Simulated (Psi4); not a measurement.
# MgO (magnesium oxide): HF/def2-SVP (density fitting with def2-universal-jkfit, sweep point 3)

Aim: the vertical electron affinity of MgO (magnesium oxide) at HF/def2-SVP (density fitting with def2-universal-jkfit, sweep point 3), from 2 runs. 

Program for the calculation: Psi4 1.11.

2 further runs of the same task are left out: 2 set aside as unsound or not needed.

## 1. The molecule

The species is MgO (2 atoms), meant as a singlet with charge 0. SMILES: `[O]=[Mg]`. The shape comes from GFN2-xTB, which is rough for such elements, and wasn't checked as a minimum.

Bond lengths: O1–Mg2 1.642 Å.

## 2. The energy at HF/def2-SVP (density fitting with def2-universal-jkfit, sweep point 3)

File calc.in:

```
memory 1600 MB

molecule molecule1 {
  O      0.000000     0.000000     0.000000
  Mg     0.000000     0.000000     1.641970
  symmetry c1
}

set globals {
  reference    rhf
  puream       true
  scf_type     df
  df_basis_scf def2-universal-jkfit
}

E, wfn = energy('hf/def2-SVP', return_wfn=True)
print_variables()
```

Launch:

```
$ psi4 -i calc.in -o calc.out -n 1
```

calc.out:

```text
[...]
  Running in c1 symmetry.
[...]
  Nuclear repulsion =   30.939062360652148
[...]
  Multiplicity = 1
[...]
  Nalpha       = 10
  Nbeta        = 10
[...]
    Number of basis functions: 32
[...]
   @DF-RHF iter   1:  -273.84473443312407   -5.45645e-01   2.52841e-02 DIIS/ADIIS
[...]
   @DF-RHF iter  11:  -274.19788525674818   -2.85155e-09   3.93045e-07 DIIS
[...]
    Orbital Energies [Eh]
    ---------------------
    Doubly Occupied:
       1A    -49.049674     2A    -20.424543     3A     -3.800787
       4A     -2.320102     5A     -2.318005     6A     -2.318005
       7A     -1.061106     8A     -0.347571     9A     -0.347571
      10A     -0.325882
[...]
  @DF-RHF Final Energy:  -274.19788525674818
   => Energetics <=
    Nuclear Repulsion Energy =             30.9390623606521480
    One-Electron Energy =                -445.6474539485799937
    Two-Electron Energy =                 140.5105063311796698
    Total Energy =                       -274.1978852567481795
[...]
 Multipole Moments:
 ------------------------------------------------------------------------------------
     Multipole            Electronic (a.u.)      Nuclear  (a.u.)        Total (a.u.)
 ------------------------------------------------------------------------------------
 L = 1.  Multiply by 2.5417464519 to convert [e a0] to [Debye]
 Dipole X            :         -0.0000000            0.0000000           -0.0000000
 Dipole Y            :          0.0000000            0.0000000            0.0000000
 Dipole Z            :          3.5720878            0.0045512            3.5766390
 Magnitude           :                                                    3.5766390
[...]
```

Wall time 1.6 s (1 thread of Intel Xeon Platinum 8488C (Sapphire Rapids), shared host); peak memory 0.19 GiB.

## 3. The doublet anion

File calc.in:

```
memory 1.6 GB

molecule mol {
  -1 2
  O      0.000000     0.000000     0.000000
  Mg     0.000000     0.000000     1.641970
  symmetry c1
}

set basis def2-SVP
set reference uhf
set puream true
set scf_type df
set df_basis_scf def2-universal-jkfit
set maxiter 150

e_tot = energy("hf")
print_variables()
```

Launch:

```
$ psi4 calc.in calc.out -n 1
```

calc.out:

```text
[...]
  Running in c1 symmetry.
[...]
  Nuclear repulsion =   30.939062360652148
[...]
  Multiplicity = 2
[...]
  Nalpha       = 11
  Nbeta        = 10
[...]
    Number of basis functions: 32
[...]
   @DF-UHF iter   1:  -273.90574940789520   -6.06660e-01   2.57362e-02 DIIS/ADIIS
[...]
   @DF-UHF iter  17:  -274.26129739605199   -5.22823e-09   3.13665e-07 DIIS
[...]
   @S^2 Observed:                8.274551822E-01
[...]
    Orbital Energies [Eh]
    ---------------------
    Alpha Occupied:
       1A    -48.775323     2A    -20.188907     3A     -3.535206
       4A     -2.057238     5A     -2.053428     6A     -2.053428
       7A     -0.822699     8A     -0.174450     9A     -0.083082
      10A     -0.083082    11A     -0.075697
    Alpha Virtual:
      12A      0.236206    13A      0.236206    14A      0.278289
      15A      0.336424    16A      0.441493    17A      0.441493
      18A      0.509629    19A      0.515130    20A      0.515130
      21A      0.644031    22A      0.644031    23A      0.829212
      24A      1.663769    25A      1.741779    26A      1.741779
[...]
  @DF-UHF Final Energy:  -274.26129739605199
   => Energetics <=
    Nuclear Repulsion Energy =             30.9390623606521480
    One-Electron Energy =                -450.5233584875380757
    Two-Electron Energy =                 145.3229987308339730
    Total Energy =                       -274.2612973960519867
  UHF NO Occupations:
  HONO-2 :    9  A 1.9807106
  HONO-1 :   10  A 1.9807106
[...]
 Multipole Moments:
 ------------------------------------------------------------------------------------
     Multipole            Electronic (a.u.)      Nuclear  (a.u.)        Total (a.u.)
 ------------------------------------------------------------------------------------
 L = 1.  Multiply by 2.5417464519 to convert [e a0] to [Debye]
 Dipole X            :          0.0000000            0.0000000            0.0000000
 Dipole Y            :         -0.0000000            0.0000000           -0.0000000
 Dipole Z            :          1.1964562            0.0045512            1.2010074
 Magnitude           :                                                    1.2010074
[...]
```

Wall time 2.3 s (1 thread of Intel Xeon Platinum 8488C (Sapphire Rapids), shared host); peak memory 0.19 GiB.

## 4. What came out

At HF/def2-SVP (density fitting with def2-universal-jkfit, sweep point 3):

```
                                         quantity          value
                        singlet MgO: total energy  -274.19789 Eh
                       singlet MgO: dipole moment         9.09 D
                         singlet MgO: HOMO energy       -8.87 eV
                         singlet MgO: LUMO energy       -1.35 eV
                       singlet MgO: HOMO–LUMO gap        7.52 eV
                      doublet anion: total energy  -274.26130 Eh
doublet anion: HOMO energy (highest over α and β)       -2.06 eV
 doublet anion: LUMO energy (lowest over α and β)        4.89 eV
                              doublet anion: ⟨S²⟩          0.827
vertical electron affinity (to the doublet anion)       1.726 eV
```

What this shows: At fixed nuclei the extra electron is bound by 1.73 eV (166 kJ/mol).
